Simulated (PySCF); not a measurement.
## Identify the compound

The spectra below were simulated for a compound C5H7N.

1H NMR (400 MHz, computed): δ 10.36 (br s, 1H), 7.27 (dd, J = 18.2, 2.9 Hz, 1H), 6.27 (dd, J = 18.8, 12.0 Hz, 1H), 6.25 (dd, J = 18.2, 11.4 Hz, 1H), 5.97 (d, J = 18.8 Hz, 1H), 5.81 (dd, J = 11.4, 2.9 Hz, 1H), 5.69 (d, J = 12.0 Hz, 1H).

13C{1H} NMR (computed): δ 172.3 (C), 145.4 (CH), 141.6 (CH), 133.0 (CH2), 127.7 (CH2).

No solvent model, single conformer, relativity neglected. J couplings at B3LYP/pcJ-1 (spin–dipole term only in couplings to heteroatoms); σ from GIAO-PBE0/pcSseg-1; geometry from PBE0-D3(BJ)/def2-SVP; PySCF 2.14.

References, each an isolated molecule treated in the same way: 1H (σref 31.27) and 13C (σref 184.41) vs TMS.

Choose the structure that fits.
A. C=CC(=C)N=C
B. C=CC(=N)C=C
C. [H]/N=C/[C@]12C[C@H]1C2

Results:

B. 

1. Rings plus π bonds: 3 (no ring in the answer).
2. 5 carbon signals for 5 carbons: no two carbons are equivalent.
3. Carbon types of the structure: 1 × C, 2 × CH, 2 × CH2, leaving 1 H on heteroatoms.
4. δC 172.3: C=N carbon.
5. δC 145.4, 141.6: alkene CH; the olefinic region.
6. δC 133.0, 127.7: terminal =CH2 carbon; as expected for a trigonal carbon in a double bond.
7. δH 10.36: hydrogen on an imine nitrogen; exchangeable, gas-phase position.
8. δH 6.27, 6.25: hydrogen on an alkene CH; a vinylic proton, deshielded by the sp2 carbon and the C=C anisotropy.
9. The protons at 5.97 and 6.27 share a coupling of 18.8 Hz (vicinal, trans across C=C).
10. The protons at 6.25 and 7.27 share a coupling of 18.2 Hz (vicinal, trans across C=C).
11. The protons at 5.69 and 6.27 share a coupling of 12.0 Hz (vicinal, cis across C=C).
12. The protons at 6.25 and 5.81 share a coupling of 11.4 Hz (vicinal, cis across C=C).

The others: C=CC(=C)N=C would give 7 signals for carbon-bound and other non-exchanging H, not 6; [H]/N=C/[C@]12C[C@H]1C2 would give 4 carbon signals, not 5.

Exchangeable OH/NH protons stand at their gas-phase positions; hydrogen bonding in a real sample shifts them, mostly to higher δ. Splittings below 1 Hz are ignored in the labels, and close J values are merged. Unscaled 3J(H,H) at this level run about 10 % above measured values. Shifts are as computed. Against solution values, carbons near 30 ppm lie about +2 ppm off and those near 130 ppm about +5 ppm. Of 1211 compounds with measured shifts, 218 miss one by over three times the rms of a fit or turn the order of signals round; such compounds aren't used in these exercises.

Wall time of the runs with 13 atoms in the input: PBE0/pcSseg-1 NMR shielding (3 runs), 11 to 13 s each; B3LYP/pcJ-1 indirect spin-spin coupling, 30 s. They ran on one thread of Arm Neoverse V1 or Intel Xeon Platinum 8375C (where recorded). The times give a sense of scale, and aren't a controlled comparison. Some hosts were shared with other jobs.
